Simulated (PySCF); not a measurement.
Frontier levels across methods

Species: C4H5F.
Cartesian coordinates in Å at the PBE0-D3(BJ)/def2-SVP level; atoms count from 1:
```xyz
10
C4H5F angstrom
C      2.022    0.408   -0.011
C      0.818   -0.087   -0.133
C     -0.394   -0.567   -0.254
C     -1.615    0.115    0.280
F     -2.325   -0.735    1.092
H      2.435    1.095   -0.757
H      2.656    0.145    0.842
H     -0.550   -1.513   -0.789
H     -2.277    0.417   -0.551
H     -1.338    1.016    0.851
```

Basis pcSseg-2 throughout (PySCF), one geometry. One conformer (not necessarily the lowest) at the PBE0-D3(BJ)/def2-SVP geometry, without solvent, vibrations or thermal averaging.

Problem. How do the orbital energies, the gap and the dipole change with the method?

Solution. 
```json
{"method": "BLYP", "kind": "GGA", "HOMO (eV)": "-6.51", "LUMO (eV)": "-1.02", "gap (eV)": "5.50", "μ (D)": "1.82", "SCF cycles": "15"}
{"method": "B97-D", "kind": "GGA", "HOMO (eV)": "-6.60", "LUMO (eV)": "-1.04", "gap (eV)": "5.56", "μ (D)": "1.80", "SCF cycles": "15"}
{"method": "OPBE", "kind": "GGA", "HOMO (eV)": "-6.61", "LUMO (eV)": "-1.04", "gap (eV)": "5.56", "μ (D)": "1.72", "SCF cycles": "16"}
{"method": "PBE", "kind": "GGA", "HOMO (eV)": "-6.65", "LUMO (eV)": "-1.13", "gap (eV)": "5.51", "μ (D)": "1.79", "SCF cycles": "15"}
{"method": "KT2", "kind": "GGA", "HOMO (eV)": "-6.67", "LUMO (eV)": "-1.13", "gap (eV)": "5.54", "μ (D)": "1.83", "SCF cycles": "16"}
{"method": "KT3", "kind": "GGA", "HOMO (eV)": "-6.69", "LUMO (eV)": "-1.12", "gap (eV)": "5.56", "μ (D)": "1.79", "SCF cycles": "16"}
{"method": "BP86", "kind": "GGA", "HOMO (eV)": "-6.73", "LUMO (eV)": "-1.20", "gap (eV)": "5.53", "μ (D)": "1.79", "SCF cycles": "15"}
{"method": "LDA", "kind": "LDA", "HOMO (eV)": "-6.80", "LUMO (eV)": "-1.34", "gap (eV)": "5.46", "μ (D)": "1.88", "SCF cycles": "15"}
{"method": "B97-2", "kind": "global hybrid", "HOMO (eV)": "-7.57", "LUMO (eV)": "-0.18", "gap (eV)": "7.39", "μ (D)": "1.89", "SCF cycles": "14"}
{"method": "B3LYP", "kind": "global hybrid", "HOMO (eV)": "-7.61", "LUMO (eV)": "-0.38", "gap (eV)": "7.24", "μ (D)": "1.92", "SCF cycles": "14"}
{"method": "PBE0", "kind": "global hybrid", "HOMO (eV)": "-7.82", "LUMO (eV)": "-0.13", "gap (eV)": "7.69", "μ (D)": "1.91", "SCF cycles": "14"}
{"method": "mPW1PW91", "kind": "global hybrid", "HOMO (eV)": "-7.84", "LUMO (eV)": "-0.14", "gap (eV)": "7.70", "μ (D)": "1.91", "SCF cycles": "14"}
{"method": "BHandHLYP", "kind": "global hybrid", "HOMO (eV)": "-8.87", "LUMO (eV)": "0.84", "gap (eV)": "9.71", "μ (D)": "2.04", "SCF cycles": "12"}
{"method": "CAM-B3LYP", "kind": "range-separated hybrid", "HOMO (eV)": "-9.17", "LUMO (eV)": "0.92", "gap (eV)": "10.10", "μ (D)": "1.99", "SCF cycles": "12"}
{"method": "wB97X-D", "kind": "range-separated hybrid", "HOMO (eV)": "-9.66", "LUMO (eV)": "1.68", "gap (eV)": "11.35", "μ (D)": "1.93", "SCF cycles": "12"}
{"method": "HF", "kind": "Hartree–Fock", "HOMO (eV)": "-10.43", "LUMO (eV)": "2.62", "gap (eV)": "13.04", "μ (D)": "2.13", "SCF cycles": "11"}
{"method": "LC-wPBE", "kind": "range-separated hybrid", "HOMO (eV)": "-10.55", "LUMO (eV)": "2.09", "gap (eV)": "12.64", "μ (D)": "1.98", "SCF cycles": "13"}
```

The HOMO spans 4.04 eV, from BLYP down to LC-wPBE, and the gap runs from 5.46 eV (LDA) to 13.04 eV (HF). Over the methods BLYP (0 %), B97-D (0 %), OPBE (0 %), PBE (0 %), KT2 (0 %), KT3 (0 %), BP86 (0 %), LDA (0 %), B97-2 (21 %), B3LYP (20 %), PBE0 (25 %), mPW1PW91 (25 %), BHandHLYP (50 %), HF (100 %), a straight line through the gap against the share of exact exchange rises by 0.77 eV for each 10 % (correlation coefficient 0.998). The dipole ranges from 1.72 D (OPBE) to 2.13 D (HF). This basis has no diffuse functions.

The vertical ΔSCF ionisation energy at PBE0/def2-SVPD is 10.00 eV; −ε(HOMO) comes closest to it with wB97X-D (9.66 eV).

Timing: 18 timed runs behind this (inputs of 10 atoms) took 12 to 40 s of wall time each (median 30 s), on one thread of Arm Neoverse V1 (where recorded). For example: HF/pcSseg-2 NMR shielding, 12 s; PBE0/pcSseg-2 NMR shielding, 23 s; wB97X-D/pcSseg-2 NMR shielding, 29 s; BP86/pcSseg-2 NMR shielding, 31 s; KT2/pcSseg-2 NMR shielding, 33 s; TDDFT PBE0/def2-SVPD, 40 s. This isn't a like-for-like benchmark. Some hosts were shared with other jobs, which can slow a run.
